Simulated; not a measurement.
LuBrO:
```
CELL_PARAMETERS angstrom
      3.78084     0.00000     0.00000
      0.00000     3.78084     0.00000
      0.00000     0.00000     9.48719
ATOMIC_POSITIONS crystal
  Lu 0.00000 0.50000 0.38260
  Lu 0.50000 0.00000 0.61740
  Br 0.50000 0.00000 0.20506
  Br 0.00000 0.50000 0.79494
  O  0.00000 0.00000 0.50000
  O  0.50000 0.50000 0.50000
```

Relaxed with PBE. Special points in fractions of this cell's reciprocal vectors: Γ (0.000, 0.000, 0.000); X (0.000, 0.500, 0.000); M (0.500, 0.500, 0.000); Z (0.000, 0.000, 0.500); R (0.000, 0.500, 0.500); A (0.500, 0.500, 0.500).

### Question
List the band energies nearest the valence-band maximum at these points for PBE in a plane-wave PAW code.

### Answer
In eV from the valence-band maximum; about four levels below and three above (degenerate sets whole), none deeper than 8.9 eV; points with the same levels are listed once.

| k | below | above |
|---|---|---|
| Γ | -0.45 -0.45 -0.14 0.00 0.00 | 4.30 4.41 5.72 |
| X | -0.81 -0.81 -0.16 -0.16 | 5.74 5.74 6.10 6.10 |
| M | -0.58 -0.58 -0.51 -0.51 | 5.02 5.02 6.43 6.43 |
| Z | -0.40 -0.40 -0.03 -0.03 | 4.35 4.72 5.74 |
| R | -0.71 -0.71 -0.16 -0.16 | 5.69 5.69 6.20 6.20 |
| A | -0.56 -0.56 -0.51 -0.51 | 5.03 5.03 6.32 6.32 |

Space group P4/nmm. A phase with this formula and space group has been measured at room temperature (as given in COD 2214421: Acta Crystallographica Section E 63, i156 (2007)). The PBE relaxation kept the symmetry of its start; its stability against distortions is not shown here. The volume lies 15 % above the measured one (room temperature; 293 K; as given in COD 2214421: Acta Crystallographica Section E 63, i156 (2007)). A crystal of weakly bound layers computed without a dispersion correction: the cell and the soft elastic constants depend strongly on that. Scalar-relativistic: spin–orbit coupling is off unless named, which matters more the heavier the elements.

Potentials: the later of the program's two PAW sets.
